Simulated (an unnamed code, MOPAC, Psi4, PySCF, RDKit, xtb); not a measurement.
Pair of molecules: HCl (SMILES Cl) (first 2 atoms) with H2S (SMILES S); geometry from B3LYP-D3(BJ)/def2-TZVP, rigid monomers moved along the line of their centres of mass till H2···S3 is 2.75 Å.
(charge 0, multiplicity 1):
```xyz
5

Cl    -0.235     0.316    -0.702
H     -0.512     0.486     0.557
S     -0.966     0.639     3.260
H      0.328     0.404     3.535
H     -1.281    -0.666     3.323
```

```json
[
 {"level": "UFF", "interaction energy (kJ/mol)": "1.1", "minus MP2/CBS(aug-cc-pV(T+d)Z, aug-cc-pV(Q+d)Z) + ΔCCSD(T)/aug-cc-pV(T+d)Z": "14.2", "cost": "-"},
 {"level": "PM3", "interaction energy (kJ/mol)": "-10.8", "minus MP2/CBS(aug-cc-pV(T+d)Z, aug-cc-pV(Q+d)Z) + ΔCCSD(T)/aug-cc-pV(T+d)Z": "2.3", "cost": "-"},
 {"level": "PM6", "interaction energy (kJ/mol)": "-6.7", "minus MP2/CBS(aug-cc-pV(T+d)Z, aug-cc-pV(Q+d)Z) + ΔCCSD(T)/aug-cc-pV(T+d)Z": "6.4", "cost": "-"},
 {"level": "PM7", "interaction energy (kJ/mol)": "-7.1", "minus MP2/CBS(aug-cc-pV(T+d)Z, aug-cc-pV(Q+d)Z) + ΔCCSD(T)/aug-cc-pV(T+d)Z": "6.0", "cost": "-"},
 {"level": "GFN2-xTB", "interaction energy (kJ/mol)": "-9.6", "minus MP2/CBS(aug-cc-pV(T+d)Z, aug-cc-pV(Q+d)Z) + ΔCCSD(T)/aug-cc-pV(T+d)Z": "3.5", "cost": "-"},
 {"level": "HF/STO-3G (no counterpoise)", "interaction energy (kJ/mol)": "-10.3", "minus MP2/CBS(aug-cc-pV(T+d)Z, aug-cc-pV(Q+d)Z) + ΔCCSD(T)/aug-cc-pV(T+d)Z": "2.7", "cost": "-"},
 {"level": "HF/3-21G (no counterpoise)", "interaction energy (kJ/mol)": "-13.0", "minus MP2/CBS(aug-cc-pV(T+d)Z, aug-cc-pV(Q+d)Z) + ΔCCSD(T)/aug-cc-pV(T+d)Z": "0.1", "cost": "-"},
 {"level": "HF/6-31G* (no counterpoise)", "interaction energy (kJ/mol)": "-8.7", "minus MP2/CBS(aug-cc-pV(T+d)Z, aug-cc-pV(Q+d)Z) + ΔCCSD(T)/aug-cc-pV(T+d)Z": "4.4", "cost": "-"},
 {"level": "HF/aug-cc-pV(D+d)Z", "interaction energy (kJ/mol)": "-7.2", "minus MP2/CBS(aug-cc-pV(T+d)Z, aug-cc-pV(Q+d)Z) + ΔCCSD(T)/aug-cc-pV(T+d)Z": "5.9", "cost": "-"},
 {"level": "HF/aug-cc-pV(T+d)Z", "interaction energy (kJ/mol)": "-6.8", "minus MP2/CBS(aug-cc-pV(T+d)Z, aug-cc-pV(Q+d)Z) + ΔCCSD(T)/aug-cc-pV(T+d)Z": "6.3", "cost": "-"},
 {"level": "HF/aug-cc-pV(Q+d)Z", "interaction energy (kJ/mol)": "-6.7", "minus MP2/CBS(aug-cc-pV(T+d)Z, aug-cc-pV(Q+d)Z) + ΔCCSD(T)/aug-cc-pV(T+d)Z": "6.4", "cost": "-"},
 {"level": "PBE/def2-TZVPPD", "interaction energy (kJ/mol)": "-14.1", "minus MP2/CBS(aug-cc-pV(T+d)Z, aug-cc-pV(Q+d)Z) + ΔCCSD(T)/aug-cc-pV(T+d)Z": "-1.0", "cost": "×1"},
 {"level": "PBE-D3(BJ)/def2-TZVPPD", "interaction energy (kJ/mol)": "-16.8", "minus MP2/CBS(aug-cc-pV(T+d)Z, aug-cc-pV(Q+d)Z) + ΔCCSD(T)/aug-cc-pV(T+d)Z": "-3.7", "cost": "×1"},
 {"level": "PBE-D4/def2-TZVPPD", "interaction energy (kJ/mol)": "-16.6", "minus MP2/CBS(aug-cc-pV(T+d)Z, aug-cc-pV(Q+d)Z) + ΔCCSD(T)/aug-cc-pV(T+d)Z": "-3.5", "cost": "×1"},
 {"level": "r2SCAN/def2-TZVPPD", "interaction energy (kJ/mol)": "-13.6", "minus MP2/CBS(aug-cc-pV(T+d)Z, aug-cc-pV(Q+d)Z) + ΔCCSD(T)/aug-cc-pV(T+d)Z": "-0.5", "cost": "×1"},
 {"level": "r2SCAN-D3(BJ)/def2-TZVPPD", "interaction energy (kJ/mol)": "-14.6", "minus MP2/CBS(aug-cc-pV(T+d)Z, aug-cc-pV(Q+d)Z) + ΔCCSD(T)/aug-cc-pV(T+d)Z": "-1.5", "cost": "×1"},
 {"level": "r2SCAN-D4/def2-TZVPPD", "interaction energy (kJ/mol)": "-14.4", "minus MP2/CBS(aug-cc-pV(T+d)Z, aug-cc-pV(Q+d)Z) + ΔCCSD(T)/aug-cc-pV(T+d)Z": "-1.3", "cost": "×1"},
 {"level": "B3LYP/6-31G* (no counterpoise)", "interaction energy (kJ/mol)": "-13.4", "minus MP2/CBS(aug-cc-pV(T+d)Z, aug-cc-pV(Q+d)Z) + ΔCCSD(T)/aug-cc-pV(T+d)Z": "-0.3", "cost": "-"},
 {"level": "B3LYP/6-311+G** (no counterpoise)", "interaction energy (kJ/mol)": "-12.7", "minus MP2/CBS(aug-cc-pV(T+d)Z, aug-cc-pV(Q+d)Z) + ΔCCSD(T)/aug-cc-pV(T+d)Z": "0.3", "cost": "-"},
 {"level": "B3LYP/LANL2DZ (no counterpoise)", "interaction energy (kJ/mol)": "-13.3", "minus MP2/CBS(aug-cc-pV(T+d)Z, aug-cc-pV(Q+d)Z) + ΔCCSD(T)/aug-cc-pV(T+d)Z": "-0.3", "cost": "-"},
 {"level": "B3LYP/def2-TZVPPD", "interaction energy (kJ/mol)": "-10.7", "minus MP2/CBS(aug-cc-pV(T+d)Z, aug-cc-pV(Q+d)Z) + ΔCCSD(T)/aug-cc-pV(T+d)Z": "2.4", "cost": "×1"},
 {"level": "B3LYP-D3(BJ)/def2-TZVPPD", "interaction energy (kJ/mol)": "-15.1", "minus MP2/CBS(aug-cc-pV(T+d)Z, aug-cc-pV(Q+d)Z) + ΔCCSD(T)/aug-cc-pV(T+d)Z": "-2.0", "cost": "×1"},
 {"level": "PBE0/def2-TZVPPD", "interaction energy (kJ/mol)": "-13.0", "minus MP2/CBS(aug-cc-pV(T+d)Z, aug-cc-pV(Q+d)Z) + ΔCCSD(T)/aug-cc-pV(T+d)Z": "0.1", "cost": "×2"},
 {"level": "PBE0-D3(BJ)/def2-TZVPPD", "interaction energy (kJ/mol)": "-15.6", "minus MP2/CBS(aug-cc-pV(T+d)Z, aug-cc-pV(Q+d)Z) + ΔCCSD(T)/aug-cc-pV(T+d)Z": "-2.5", "cost": "×2"},
 {"level": "PBE0-D4/def2-TZVPPD", "interaction energy (kJ/mol)": "-15.3", "minus MP2/CBS(aug-cc-pV(T+d)Z, aug-cc-pV(Q+d)Z) + ΔCCSD(T)/aug-cc-pV(T+d)Z": "-2.2", "cost": "×2"},
 {"level": "M06-2X/6-31G* (no counterpoise)", "interaction energy (kJ/mol)": "-14.6", "minus MP2/CBS(aug-cc-pV(T+d)Z, aug-cc-pV(Q+d)Z) + ΔCCSD(T)/aug-cc-pV(T+d)Z": "-1.5", "cost": "-"},
 {"level": "wB97X-V/def2-TZVPPD", "interaction energy (kJ/mol)": "-13.2", "minus MP2/CBS(aug-cc-pV(T+d)Z, aug-cc-pV(Q+d)Z) + ΔCCSD(T)/aug-cc-pV(T+d)Z": "-0.1", "cost": "×3"},
 {"level": "wB97M-V/def2-TZVPPD", "interaction energy (kJ/mol)": "-12.9", "minus MP2/CBS(aug-cc-pV(T+d)Z, aug-cc-pV(Q+d)Z) + ΔCCSD(T)/aug-cc-pV(T+d)Z": "0.2", "cost": "×4"},
 {"level": "MP2/6-31G*", "interaction energy (kJ/mol)": "-10.3", "minus MP2/CBS(aug-cc-pV(T+d)Z, aug-cc-pV(Q+d)Z) + ΔCCSD(T)/aug-cc-pV(T+d)Z": "2.7", "cost": "-"},
 {"level": "MP2/6-31G* (no counterpoise)", "interaction energy (kJ/mol)": "-12.9", "minus MP2/CBS(aug-cc-pV(T+d)Z, aug-cc-pV(Q+d)Z) + ΔCCSD(T)/aug-cc-pV(T+d)Z": "0.2", "cost": "-"},
 {"level": "MP2/aug-cc-pV(T+d)Z", "interaction energy (kJ/mol)": "-13.6", "minus MP2/CBS(aug-cc-pV(T+d)Z, aug-cc-pV(Q+d)Z) + ΔCCSD(T)/aug-cc-pV(T+d)Z": "-0.5", "cost": "-"},
 {"level": "MP2/aug-cc-pV(Q+d)Z", "interaction energy (kJ/mol)": "-14.0", "minus MP2/CBS(aug-cc-pV(T+d)Z, aug-cc-pV(Q+d)Z) + ΔCCSD(T)/aug-cc-pV(T+d)Z": "-0.9", "cost": "×2"},
 {"level": "MP2/CBS(aug-cc-pV(T+d)Z, aug-cc-pV(Q+d)Z)", "interaction energy (kJ/mol)": "-14.3", "minus MP2/CBS(aug-cc-pV(T+d)Z, aug-cc-pV(Q+d)Z) + ΔCCSD(T)/aug-cc-pV(T+d)Z": "-1.3", "cost": "-"},
 {"level": "SCS-MP2/aug-cc-pV(T+d)Z", "interaction energy (kJ/mol)": "-11.6", "minus MP2/CBS(aug-cc-pV(T+d)Z, aug-cc-pV(Q+d)Z) + ΔCCSD(T)/aug-cc-pV(T+d)Z": "1.5", "cost": "-"},
 {"level": "CCSD/aug-cc-pV(D+d)Z", "interaction energy (kJ/mol)": "-10.6", "minus MP2/CBS(aug-cc-pV(T+d)Z, aug-cc-pV(Q+d)Z) + ΔCCSD(T)/aug-cc-pV(T+d)Z": "2.5", "cost": "-"},
 {"level": "CCSD/aug-cc-pV(T+d)Z", "interaction energy (kJ/mol)": "-11.2", "minus MP2/CBS(aug-cc-pV(T+d)Z, aug-cc-pV(Q+d)Z) + ΔCCSD(T)/aug-cc-pV(T+d)Z": "1.9", "cost": "-"},
 {"level": "CCSD(T)/aug-cc-pV(D+d)Z", "interaction energy (kJ/mol)": "-11.4", "minus MP2/CBS(aug-cc-pV(T+d)Z, aug-cc-pV(Q+d)Z) + ΔCCSD(T)/aug-cc-pV(T+d)Z": "1.7", "cost": "×3"},
 {"level": "CCSD(T)/aug-cc-pV(T+d)Z", "interaction energy (kJ/mol)": "-12.4", "minus MP2/CBS(aug-cc-pV(T+d)Z, aug-cc-pV(Q+d)Z) + ΔCCSD(T)/aug-cc-pV(T+d)Z": "0.7", "cost": "×20"},
 {"level": "MP2/CBS(aug-cc-pV(T+d)Z, aug-cc-pV(Q+d)Z) + ΔCCSD(T)/aug-cc-pV(T+d)Z", "interaction energy (kJ/mol)": "-13.1", "minus MP2/CBS(aug-cc-pV(T+d)Z, aug-cc-pV(Q+d)Z) + ΔCCSD(T)/aug-cc-pV(T+d)Z": "0.0", "cost": "×20"},
 {"level": "SAPT0/jun-cc-pV(D+d)Z", "interaction energy (kJ/mol)": "-11.4", "minus MP2/CBS(aug-cc-pV(T+d)Z, aug-cc-pV(Q+d)Z) + ΔCCSD(T)/aug-cc-pV(T+d)Z": "1.7", "cost": "-"}
]
```

 The comparison column counts from a level with limits of its own.

The rows run from -16.8 (PBE-D3(BJ)/def2-TZVPPD) to 1.1 kJ/mol (UFF). In aug-cc-pV(T+d)Z the value moves HF -6.8, MP2 -13.6, CCSD -11.2, CCSD(T) -12.4, a shift of -5.6 from HF to CCSD(T). From aug-cc-pV(T+d)Z to aug-cc-pV(Q+d)Z MP2 changes by -0.4. The dispersion term adds -2.6 in PBE-D3(BJ), -2.4 in PBE-D4, -1.1 in r2SCAN-D3(BJ). The 6 functionals in def2-TZVPPD without D3 or D4 span 3.5, from PBE to B3LYP.

Monomers are frozen at their geometry in the pair; levels with a basis set take the counterpoise correction. Rows marked so take none. RDKit's UFF carries no charges.

Cores are frozen in the correlated methods. CBS: X⁻³ extrapolation of the correlation energy, Hartree–Fock from the larger set. Rows in 3-21G, 6-311+G**, 6-31G*, LANL2DZ, STO-3G carry no dispersion term and start afresh at each structure (6-31G* with six Cartesian d functions). MP2/6-31G* freezes PySCF's default core. LANL2DZ brings its own core potentials from Na on. The state that PM3, PM6, PM7 reach isn't checked; PM7 holds dispersion and hydrogen-bond terms.

Programs: unnamed code; MOPAC for PM3, PM6, PM7 (differences of heats of formation); Psi4 for SAPT; PySCF for 3-21G rows, 6-311+G** rows, 6-31G* rows, LANL2DZ rows, STO-3G rows, the dispersion terms; RDKit for the force fields; xtb for the GFN methods.

Costs are rough ratios of core time to PBE/def2-TZVPPD (about 3 s over the structures, on one shared machine); a dash marks a level with no comparable run of its own.
